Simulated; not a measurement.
in.yaml

```yaml
crystal:
  periodic: [false, false, false]
  atoms:
    - {symbol: Al, position_ang: [0.000000, 0.000000, 0.000000]}
    - {symbol: As, position_ang: [0.000000, 0.000000, 2.305200]}
basis:
  gaussian: {orbitals: cc-pVDZ, fitting: {mean_field: def2-universal-jkfit}}
magnetization: {spin_polarized: false, initial_magnetization: 2}
correlation: {method: fic_mrcisd_q_relaxed, electrons: outside_noble_gas, active_space: {window: {electrons: 6, orbitals: 4}}}
```

```sh
$ dft run in.yaml --threads 1 --pin off --events-out ev --progress --plain --max-ram 2393MiB
```

Log:

```
394 factors; integrals over basis functions are off by at most 5.1e-2 eV
mean field evaluation 1: about -67376.1362 eV, gradient 7.8e0 eV
mean field evaluation 2: about -67376.3615 eV, gradient 6.7e0 eV
mean field evaluation 4: about -67376.6773 eV, gradient 3.3e-1 eV
mean field evaluation 8: about -67376.5357 eV, gradient 7.2e0 eV
mean field evaluation 16: about -67376.6792 eV, gradient 1.1e-6 eV
mean field evaluation 32: about -67375.1145 eV, gradient 3.2e0 eV
mean field -67377.00029402 eV, -2476.0590910342 hartree, gradient 2.4e-6 eV, S^2 2.000000; 9 other end points of the search recorded, 0 dependent functions left out
reference -67377.00029402 eV, -2476.0590910342 hartree; 24, 22 occupied and 21, 23 virtual orbitals, 394 factors
state -67377.00029402 eV, -2476.0590910342 hartree
contracted CI cycle   1: correlation 0.00000000 eV, 0.0000000000 hartree, residual 1.17e1 eV
contracted CI cycle   2: correlation -3.36576199 eV, -0.1236894716 hartree, residual 2.09e0 eV
contracted CI cycle   3: correlation -3.52794831 eV, -0.1296497090 hartree, residual 6.57e-1 eV
contracted CI cycle   4: correlation -3.54371146 eV, -0.1302289940 hartree, residual 2.07e-1 eV
contracted CI cycle   5: correlation -3.54528466 eV, -0.1302868080 hartree, residual 7.24e-2 eV
contracted CI cycle   6: correlation -3.54547839 eV, -0.1302939277 hartree, residual 2.71e-2 eV
contracted CI cycle   7: correlation -3.54550205 eV, -0.1302947971 hartree, residual 8.89e-3 eV
contracted CI cycle   8: correlation -3.54550438 eV, -0.1302948828 hartree, residual 3.03e-3 eV
contracted CI cycle   9: correlation -3.54550464 eV, -0.1302948923 hartree, residual 8.49e-4 eV
contracted CI cycle  10: correlation -3.54550466 eV, -0.1302948930 hartree, residual 2.16e-4 eV
state -67377.00029402 eV, -2476.0590910342 hartree; corrected -67380.94936697 eV, -2476.2042167882 hartree
state -67376.67918438 eV, -2476.0472904726 hartree
contracted CI cycle   1: correlation 0.00000000 eV, 0.0000000000 hartree, residual 1.22e1 eV
contracted CI cycle   2: correlation -3.63149752 eV, -0.1334550723 hartree, residual 2.36e0 eV
contracted CI cycle   3: correlation -3.82701982 eV, -0.1406403843 hartree, residual 7.48e-1 eV
contracted CI cycle   4: correlation -3.84759598 eV, -0.1413965441 hartree, residual 2.62e-1 eV
contracted CI cycle   5: correlation -3.84999810 eV, -0.1414848206 hartree, residual 8.17e-2 eV
contracted CI cycle   6: correlation -3.85022860 eV, -0.1414932914 hartree, residual 3.00e-2 eV
contracted CI cycle   7: correlation -3.85026014 eV, -0.1414944502 hartree, residual 1.12e-2 eV
contracted CI cycle   8: correlation -3.85026507 eV, -0.1414946314 hartree, residual 4.33e-3 eV
contracted CI cycle   9: correlation -3.85026578 eV, -0.1414946577 hartree, residual 1.58e-3 eV
contracted CI cycle  10: correlation -3.85026587 eV, -0.1414946610 hartree, residual 4.95e-4 eV
state -67376.67918438 eV, -2476.0472904726 hartree; corrected -67381.02424639 eV, -2476.2069685563 hartree
state -67376.67918438 eV, -2476.0472904726 hartree; corrected -67381.02424639 eV, -2476.2069685563 hartree
WARN: 2 active orbitals are nearly empty or full. The corrections depend on them more than the energy does, and are more stable in an active space without them
WARN: the results are in doubt because another end's mean lies 0.321 eV lower, and its corrected mean 0.075 eV higher
Total energy: -67381.02424639 eV, -2476.2069685563 hartree
In doubt: another end's mean lies 0.321 eV lower, and its corrected mean 0.075 eV higher
```

Ran on 1 thread of Arm Neoverse V2, shared host: 4.9 s wall, 0.09 GiB peak host memory.
